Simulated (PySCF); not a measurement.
Species: C5H10O.
Structure used (PBE0-D3(BJ)/def2-TZVP), in Å, numbered top down from 1:
```xyz
16
C5H10O angstrom
C      2.3480   -0.2101    0.1884
C      1.5221    0.4107    1.0270
O      0.2066    0.6500    0.9048
C     -0.4606    0.2029   -0.2755
C     -1.6964    1.0605   -0.4153
C     -0.7884   -1.2734   -0.1716
H      2.0409   -0.6457   -0.7520
H      3.3918   -0.2866    0.4584
H      1.8841    0.8188    1.9653
H      0.2030    0.3815   -1.1303
H     -2.3520    0.9234    0.4476
H     -1.4285    2.1160   -0.4815
H     -2.2484    0.7836   -1.3155
H     -1.2758   -1.6179   -1.0864
H      0.1097   -1.8714   -0.0144
H     -1.4677   -1.4453    0.6665
```

Level: wB97X-D/pcSseg-2 in PySCF, non-relativistic, on one gas-phase PBE0-D3(BJ)/def2-TZVP geometry that isn't relaxed in the solvent. The solvent is an IEF-PCM continuum (cavity from Bondi-type radii × 1.2). The model holds no explicit solvent molecules, cavitation or dispersion.

Gas phase at wB97X-D/pcSseg-2: HOMO -8.46 eV, LUMO 2.34 eV, dipole 1.09 D.

Question: What does the continuum do to the energy, the frontier levels and the dipole at wB97X-D/pcSseg-2 in chloroform?

Answer: 
| solvent | ε | E(solvent) − E(gas) (kcal/mol) | polarisation term (kcal/mol) | distortion of the solute (kcal/mol) | HOMO (eV) | LUMO (eV) | dipole (D) |
| --- | --- | --- | --- | --- | --- | --- | --- |
| chloroform | 4.711 | -2.24 | -2.42 | 0.18 | -8.50 | 2.45 | 1.36 |

Polarisation term: ½ Σ q·V over the induced surface charges. Distortion: the rise of the solute's own energy as its density leaves the gas-phase optimum.

Question: Which radius a makes the point-dipole formula ΔE = −[(ε − 1)/(2ε + 1)]·μ²/a³ give the value in chloroform, with the gas-phase dipole?

Answer: μ = 0.427 au and |ΔE| = 0.00357 Eh give a = 1.39 Å; the farthest nucleus lies 3.44 Å from the centroid of the nuclei, so such a sphere wouldn't even hold the nuclei. The formula assumes a rigid point dipole at the centre of a sphere.

Question: Give the dipole vector in the frame of the coordinates (D, pointing from negative to positive charge), gas and chloroform.

Answer: Gas (-0.57, -0.37, -0.85), solvent (-0.65, -0.48, -1.09). Its length changes by +25 % and its direction by 3°.

Time: 76 s wall; peak memory 1.8 GiB. Hardware: one thread of an Arm Neoverse V1, shared host. This is the whole shielding run at wB97X-D/pcSseg-2 in chloroform, SCF included.

wB97X-D is run here without its empirical dispersion term; that term would change no orbital, density or response property at a fixed geometry.
